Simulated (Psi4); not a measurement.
# PBE/cc-pVTZ (sweep point 3) run of AlH2F (SMILES [H][Al]([H])[F])

Aim: the vertical singlet–triplet gap of AlH2F at PBE/cc-pVTZ (sweep point 3), from 2 runs. 

The results are computed with Psi4 1.11.

## (1) The molecule

The species is AlH2F (4 atoms), meant as a singlet with charge 0. As SMILES, `[H][Al]([H])[F]`. The shape comes from GFN2-xTB, which is rough for such elements, and wasn't checked as a minimum.

Bond lengths: Al1–F4 1.642 Å, Al1–H2 1.528 Å, Al1–H3 1.528 Å. Angles: H2–Al1–F4 119.2°, H3–Al1–F4 119.2°, H2–Al1–H3 121.7°.

## (2) The energy at PBE/cc-pVTZ (sweep point 3)

The input, alfh2.in:

```
memory 1.6 GB

molecule system {
  0 1
  Al     0.019600     0.032680     0.000940
  H      1.546910    -0.017870     0.014080
  H     -0.738990     1.358820    -0.019420
  F     -0.827520    -1.373630     0.004400
  symmetry c1
}

set basis cc-pVTZ
set reference rks
set puream true
set scf_type pk
set dft_radial_points 99
set dft_spherical_points 590

energy_value, wavefunction = energy("pbe", return_wfn=True)
```

Command:

```sh
$ psi4 -n 1 alfh2.in alfh2.out
```

alfh2.out:

```text
[...]
  Running in c1 symmetry.
[...]
  Nuclear repulsion =   50.398213572615205
[...]
  Multiplicity = 1
[...]
  Nalpha       = 12
  Nbeta        = 12
[...]
    Number of basis functions: 92
[...]
   @RKS iter   1:  -343.22070221709481   -3.77148e-01   6.08649e-03 DIIS/ADIIS
[...]
   @RKS iter   8:  -343.33070975102930   -7.06399e-09   1.65041e-07 DIIS
[...]
    Orbital Energies [Eh]
    ---------------------
    Doubly Occupied:
       1A    -55.407602     2A    -24.224434     3A     -3.947584
       4A     -2.556271     5A     -2.548086     6A     -2.545415
       7A     -1.046739     8A     -0.413463     9A     -0.353451
      10A     -0.352562    11A     -0.340630    12A     -0.273010
[...]
  @RKS Final Energy:  -343.33070975102930
   => Energetics <=
    Nuclear Repulsion Energy =             50.3982135726152052
    One-Electron Energy =                -578.3609354643222105
    Two-Electron Energy =                 214.2876720226139753
    DFT Exchange-Correlation Energy =     -29.6556598819362200
    Empirical Dispersion Energy =           0.0000000000000000
    VV10 Nonlocal Energy =                  0.0000000000000000
    Total Energy =                       -343.3307097510293033
[...]
 Multipole Moments:
 ------------------------------------------------------------------------------------
     Multipole            Electronic (a.u.)      Nuclear  (a.u.)        Total (a.u.)
 ------------------------------------------------------------------------------------
 L = 1.  Multiply by 2.5417464519 to convert [e a0] to [Debye]
 Dipole X            :         -1.2994219            1.5211152            0.2216933
 Dipole Y            :         -2.1562767            2.5246823            0.3684056
 Dipole Z            :          0.0115912           -0.0100376            0.0015536
 Magnitude           :                                                    0.4299687
[...]
```

Run time: 12 s. Hardware: 1 thread of Intel Xeon Platinum 8259CL at 2.50GHz (Skylake/Cascade Lake), shared host; peak memory 1 GiB.

## (3) The triplet at the same level

The input, calc.inp:

```
memory 1600 mb

molecule {
  0 3
  Al     0.019600     0.032680     0.000940
  H      1.546910    -0.017870     0.014080
  H     -0.738990     1.358820    -0.019420
  F     -0.827520    -1.373630     0.004400
  units angstrom
  symmetry c1
}

set globals {
  basis cc-pVTZ
  reference uks
  puream true
  scf_type pk
  dft_radial_points 99
  dft_spherical_points 590
  maxiter 150
}

e_tot, wfn = energy('pbe', return_wfn=True)
```

Command:

```sh
$ psi4 -n 1 calc.inp calc.out
```

calc.out:

```text
[...]
  Running in c1 symmetry.
[...]
  Nuclear repulsion =   50.398213572615205
[...]
  Multiplicity = 3
[...]
  Nalpha       = 13
  Nbeta        = 11
[...]
    Number of basis functions: 92
[...]
   @UKS iter   1:  -343.04313145998753   -1.99577e-01   5.98557e-03 ADIIS/DIIS
[...]
   @UKS iter  11:  -343.14413081594358   -8.78828e-09   8.70160e-08 DIIS
[...]
   @S^2 Observed:                2.003053582E+00
[...]
    Orbital Energies [Eh]
    ---------------------
    Alpha Occupied:
       1A    -55.419995     2A    -24.247371     3A     -3.961979
       4A     -2.566321     5A     -2.564603     6A     -2.562842
       7A     -1.067584     8A     -0.458214     9A     -0.391608
      10A     -0.391566    11A     -0.367783    12A     -0.355158
      13A     -0.116188
    Alpha Virtual:
      14A     -0.059272    15A     -0.023552    16A      0.045786
      17A      0.063165    18A      0.078921    19A      0.114569
      20A      0.141664    21A      0.157536    22A      0.158629
      23A      0.210264    24A      0.254412    25A      0.275106
[...]
  @UKS Final Energy:  -343.14413081594358
   => Energetics <=
    Nuclear Repulsion Energy =             50.3982135726152052
    One-Electron Energy =                -577.7258809170102722
    Two-Electron Energy =                 213.7491231996515353
    DFT Exchange-Correlation Energy =     -29.5655866712000481
    Empirical Dispersion Energy =           0.0000000000000000
    VV10 Nonlocal Energy =                  0.0000000000000000
    Total Energy =                       -343.1441308159435835
[...]
 Multipole Moments:
 ------------------------------------------------------------------------------------
     Multipole            Electronic (a.u.)      Nuclear  (a.u.)        Total (a.u.)
 ------------------------------------------------------------------------------------
 L = 1.  Multiply by 2.5417464519 to convert [e a0] to [Debye]
 Dipole X            :         -1.2104735            1.5211152            0.3106418
 Dipole Y            :         -2.0096221            2.5246823            0.5150602
 Dipole Z            :          0.0039676           -0.0100376           -0.0060700
 Magnitude           :                                                    0.6015166
[...]
```

It took 20 s on 1 thread of Intel Xeon Platinum 8259CL at 2.50GHz (Skylake/Cascade Lake), shared host; peak memory 1 GiB.

## (4) Summary of results

At PBE/cc-pVTZ (sweep point 3):

```
                                        quantity          value
                           singlet: total energy  -343.33071 Eh
                          singlet: dipole moment         1.09 D
                            singlet: HOMO energy       -7.43 eV
                            singlet: LUMO energy       -2.09 eV
                          singlet: HOMO–LUMO gap        5.34 eV
                           triplet: total energy  -343.14413 Eh
                          triplet: dipole moment         1.53 D
     triplet: HOMO energy (highest over α and β)       -3.16 eV
                                   triplet: ⟨S²⟩          2.003
vertical energy of the triplet above the singlet       5.077 eV
```

What this shows: At this shape the triplet lies 5.08 eV (490 kJ/mol) above the singlet.
